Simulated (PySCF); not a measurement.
# C₄H₇F: runs on many settings, part 2 of 2

PySCF 2.14.0. Atoms count from 0. The steps go on from the part before.

## (6) J couplings: LDA/MINI

Job settings and geometry (Å):

```
{"job": {"kind": "j", "xc": "LDA", "basis": "MINI"}, "charge": 0, "multiplicity": 1}
C      0.215935     1.381940    -0.645315
C      0.058147     0.189564    -0.097463
C      1.158547    -0.818391     0.037537
C     -1.261749    -0.279517     0.450585
F     -2.252389     0.659454     0.321454
H     -0.600193     2.078478    -0.724097
H      1.166651     1.703491    -1.033468
H      1.318872    -1.068099     1.085989
H      0.899206    -1.737118    -0.487937
H      2.084414    -0.428131    -0.374740
H     -1.606319    -1.176488    -0.079912
H     -1.179923    -0.505869     1.521340
```

Level: LDA/MINI indirect spin-spin coupling, non-relativistic, gas phase.

The log of the run:

```text
coarse grid: 9776 points
cycle   1  E = -252.3116461958  dE =  5.338e-01  |g| = 3.442e-01  |ddm| = 5.058e+00
cycle   2  E = -252.2374438625  dE =  7.420e-02  |g| = 6.025e-01  |ddm| = 1.598e+00
cycle   3  E = -252.3500242356  dE = -1.126e-01  |g| = 1.398e-01  |ddm| = 1.045e+00
cycle   4  E = -252.3566970318  dE = -6.673e-03  |g| = 2.073e-02  |ddm| = 2.380e-01
cycle   5  E = -252.3568319548  dE = -1.349e-04  |g| = 7.115e-03  |ddm| = 4.539e-02
cycle   6  E = -252.3568493453  dE = -1.739e-05  |g| = 1.048e-03  |ddm| = 1.317e-02
cycle   7  E = -252.3568497290  dE = -3.837e-07  |g| = 1.592e-04  |ddm| = 2.140e-03
final grid: 94040 points
cycle   8  E = -252.3952108526  dE = -4.590e-06  |g| = 1.178e-03  |ddm| = 1.015e-02
cycle   9  E = -252.3952107759  dE =  7.673e-08  |g| = 1.299e-03  |ddm| = 4.283e-03
cycle  10  E = -252.3952113231  dE = -5.473e-07  |g| = 1.915e-04  |ddm| = 2.302e-03
cycle  11  E = -252.3952113300  dE = -6.874e-09  |g| = 1.313e-04  |ddm| = 4.850e-04
cycle  12  E = -252.3952113359  dE = -5.853e-09  |g| = 1.545e-05  |ddm| = 2.143e-04
cycle  13  E = -252.3952113360  dE = -9.192e-11  |g| = 1.645e-06  |ddm| = 3.027e-05
converged SCF energy = -252.3952113360

Indirect spin-spin couplings (Hz)
  i      j    bonds     total        FC       PSO       DSO        SD
  0 C    1 C    1     40.771    49.465    -8.925     0.231         -
  0 C    2 C    2      0.184     0.594    -0.362    -0.048         -
  0 C    3 C    2     -0.586    -0.261    -0.303    -0.022         -
  0 C    4 F    3      3.116     5.242    -2.331     0.027     0.178
  0 C    5 H    1     80.139    79.292    -0.114     0.961         -
  0 C    6 H    1     81.626    80.865    -0.152     0.913         -
  0 C    7 H    3      2.420     2.950    -0.148    -0.381         -
  0 C    8 H    3      2.419     2.949    -0.148    -0.381         -
  0 C    9 H    3      1.666     2.029    -0.383     0.019         -
  0 C   10 H    3      1.970     2.478    -0.133    -0.375         -
  0 C   11 H    3      1.975     2.485    -0.132    -0.378         -
  1 C    2 C    1     22.354    23.681    -1.558     0.231         -
  1 C    3 C    1     21.625    22.974    -1.642     0.293         -
  1 C    4 F    2      2.856     6.459    -4.241     0.041     0.596
  1 C    5 H    2     -3.473    -1.387    -1.777    -0.309         -
  1 C    6 H    2     -3.338    -1.265    -1.728    -0.344         -
  1 C    7 H    2     -3.564    -3.552     0.015    -0.027         -
  1 C    8 H    2     -3.561    -3.548     0.014    -0.027         -
  1 C    9 H    2     -2.648    -2.343    -0.243    -0.062         -
  1 C   10 H    2     -2.289    -2.314    -0.010     0.035         -
  1 C   11 H    2     -2.287    -2.310    -0.012     0.035         -
  2 C    3 C    2      3.042     3.117    -0.096     0.021         -
  2 C    4 F    3     -6.665    -5.777    -0.878    -0.293     0.284
  2 C    5 H    3      4.520     5.053    -0.052    -0.481         -
  2 C    6 H    3      2.648     2.846    -0.163    -0.035         -
  2 C    7 H    1     63.529    62.501     0.177     0.852         -
  2 C    8 H    1     63.559    62.530     0.177     0.852         -
  2 C    9 H    1     65.415    64.410     0.171     0.834         -
  2 C   10 H    3      0.335     0.353    -0.027     0.009         -
  2 C   11 H    3      0.343     0.359    -0.027     0.011         -
  3 C    4 F    1   -315.655  -317.086    -7.810     1.042     8.200
  3 C    5 H    3      1.878     2.043    -0.137    -0.028         -
  3 C    6 H    3      3.649     4.118    -0.027    -0.442         -
  3 C    7 H    3      0.783     0.684     0.005     0.093         -
  3 C    8 H    3      0.788     0.688     0.005     0.095         -
  3 C    9 H    3      4.298     4.605     0.064    -0.371         -
  3 C   10 H    1     70.006    68.920    -0.186     1.272         -
  3 C   11 H    1     70.009    68.923    -0.186     1.272         -
  4 F    5 H    4     -2.411    -1.805    -1.841     1.139     0.095
  4 F    6 H    4      1.729     2.751     0.461    -1.338    -0.145
  4 F    7 H    4      1.157     0.003     2.046    -0.962     0.070
  4 F    8 H    4      1.148    -0.004     2.045    -0.965     0.073
  4 F   10 H    2     30.052    15.165    18.540    -0.591    -3.061
  4 F   11 H    2     30.040    15.163    18.531    -0.590    -3.064
  5 H    6 H    2     -5.389    -3.360     0.755    -2.784         -
  5 H    7 H    4     -1.950    -0.572     0.265    -1.643         -
  5 H    8 H    4     -1.948    -0.570     0.265    -1.643         -
  5 H    9 H    4     -1.549    -0.154     0.184    -1.578         -
  5 H   10 H    4     -1.860    -0.733     0.192    -1.319         -
  5 H   11 H    4     -1.864    -0.727     0.195    -1.332         -
  6 H    7 H    4     -1.774    -0.785     0.156    -1.145         -
  6 H    8 H    4     -1.775    -0.784     0.156    -1.148         -
  6 H    9 H    4      0.468    -0.515    -0.450     1.432         -
  6 H   10 H    4     -2.116    -0.742     0.276    -1.650         -
  6 H   11 H    4     -2.107    -0.732     0.277    -1.652         -
  7 H    8 H    2     -8.400    -7.027     0.685    -2.058         -
  7 H    9 H    2     -7.435    -5.947     0.680    -2.168         -
  7 H   10 H    4     -0.683    -0.344     0.141    -0.480         -
  7 H   11 H    4      0.305    -0.671    -0.278     1.254         -
  8 H    9 H    2     -7.427    -5.936     0.680    -2.170         -
  8 H   10 H    4      0.301    -0.672    -0.277     1.250         -
  8 H   11 H    4     -0.668    -0.342     0.137    -0.463         -
  9 H   10 H    4     -1.243    -0.169     0.335    -1.409         -
  9 H   11 H    4     -1.244    -0.168     0.335    -1.412         -
 10 H   11 H    2     -7.902    -6.900     0.489    -1.491         -
```

It took 2.4 s on 1 thread of Arm Neoverse V1, shared host.

This basis has no tight s functions, so the Fermi-contact terms are rough.

A choice of the couplings up to four bonds, sorted by the number of bonds, with means over like pairs; isotopes 13C, 19F, 1H:

| pair | bonds | J (Hz) | Fermi contact (Hz) | dihedral (°) |
| --- | --- | --- | --- | --- |
| C3–F4 | 1 | -315.7 | -317.1 | – |
| C0–H6 | 1 | 81.6 | 80.9 | – |
| C0–H5 | 1 | 80.1 | 79.3 | – |
| C3–H10 | 1 | 70.0 | 68.9 | – |
| C2–H7 | 1 | 64.2 | 63.1 | – |
| C0–C1 | 1 | 40.8 | 49.5 | – |
| C1–C2 | 1 | 22.4 | 23.7 | – |
| C1–C3 | 1 | 21.6 | 23.0 | – |
| F4–H10 | 2 | 30.0 | 15.2 | – |
| H10–H11 | 2 | -7.9 | -6.9 | – |
| H7–H8 | 2 | -7.8 | -6.3 | – |
| H5–H6 | 2 | -5.4 | -3.4 | – |
| C1–H5 | 2 | -3.5 | -1.4 | – |
| C1–H6 | 2 | -3.3 | -1.3 | – |
| C1–H7 | 2 | -3.3 | -3.1 | – |
| C2–C3 | 2 | 3.0 | 3.1 | – |
| C1–F4 | 2 | 2.9 | 6.5 | – |
| C2–F4 | 3 | -6.7 | -5.8 | 180 |
| C2–H5 | 3 | 4.5 | 5.1 | 180 |
| C3–H6 | 3 | 3.6 | 4.1 | -180 |
| C0–F4 | 3 | 3.1 | 5.2 | 0 |
| C2–H6 | 3 | 2.6 | 2.8 | 0 |
| C0–H7 | 3 | 2.2 | 2.6 | – |
| C0–H10 | 3 | 2.0 | 2.5 | 119 |
| C3–H7 | 3 | 2.0 | 2.0 | – |
| C3–H5 | 3 | 1.9 | 2.0 | 0 |
| F4–H5 | 4 | -2.4 | -1.8 | – |
| H6–H10 | 4 | -2.1 | -0.7 | – |
| H5–H10 | 4 | -1.9 | -0.7 | – |
| H5–H7 | 4 | -1.8 | -0.4 | – |
| F4–H6 | 4 | 1.7 | 2.8 | – |
| H6–H7 | 4 | -1.0 | -0.7 | – |

The spin-dipole term was solved for some atoms only; pairs without it lack that part.

Joined with the shifts from before (PBE0/pcSseg-1, scaled to CDCl3), the couplings predict the line list below for 300 MHz.

1H NMR δ 5.32 (d of d of sext, J = 5.4, 2.4, 1.8 Hz, 1H), 5.17 (m, 1H), 4.90 (dt, J = 30.0, 2.0 Hz, 2H), 1.74 (dd, J = 1.8, 1.0 Hz, 3H). The letters are first-order; like nuclei with unlike couplings give more lines.

## (7) Side by side: NMR shifts

Shifts (ppm) of some atoms, chosen among heavy atoms and hydrogens apart, with basis size and wall time:

| run | C1 | C0 | C3 | C2 | H5 | H6 | F4 | functions | time |
| --- | --- | --- | --- | --- | --- | --- | --- | --- | --- |
| PBE0/pcSseg-1 | 148.8 | 114.8 | 88.5 | 20.6 | 5.53 | 5.38 | -255.2 | 120 | 8.8 s |
| CAM-B3LYP/pcSseg-1 | 152.3 | 116.7 | 89.8 | 20.3 | 5.49 | 5.33 | -246.9 | 120 | 9.3 s |
| mPW1PW91/6-31G* | 134.2 | 106.6 | 82.4 | 19.4 | 5.29 | 5.10 | -239.0 | 84 | 4.6 s |

## (8) Summary of results

The summary covers parts 1 to 2.

```
                                                              quantity                                            value
                                13C shifts against TMS (PBE0/pcSseg-1)                     148.8, 114.8, 88.5, 20.6 ppm
1H shifts against TMS (PBE0/pcSseg-1, means over atoms taken as alike)                       5.53, 5.38, 5.08, 1.73 ppm
                              19F shifts against CFCl3 (PBE0/pcSseg-1)                                       -255.2 ppm
                                    lowest singlet (wB97X/Sadlej pVTZ)                      7.00 eV (177 nm), f = 0.013
                              brightest single state of those computed                      state 2, 7.19 eV, f = 0.362
                              largest coupling of the table (LDA/MINI)                         1J(C,F) C3–F4, -315.7 Hz
                                              range of the shift of C1                               134.2 to 152.3 ppm
                                         property runs in this session  5, of which 0 failed and 1 gave unsound results
```

What this shows: A minimal basis gives no usable values, so read them as a test of settings alone. C1 (fully substituted alkene carbon) lies farthest downfield among carbon, at 148.8 ppm; as expected for a trigonal carbon in a double bond. At PBE0/pcSseg-1: Shielding is most anisotropic at C1 (span 232 ppm, paramagnetic term -225 ppm). The lowest singlet, at 7.00 eV, is HOMO→LUMO 0.62, HOMO→LUMO+8 0.11 and is weak; of the 3 states computed, the strongest absorption comes from state 2 at 7.19 eV. Of the pairs tabulated at LDA/MINI, C3–F4 couples most strongly (-315.7 Hz; Fermi contact -317.1 Hz). Couplings across rotatable bonds belong to this one conformer; where others are populated, the observed values are averages. In ppm, C1 moves most: its shift spreads over 18.1 ppm, from 134.2 (mPW1PW91/6-31G*) to 152.3 (CAM-B3LYP/pcSseg-1). Couplings from bases without tight functions are rough.
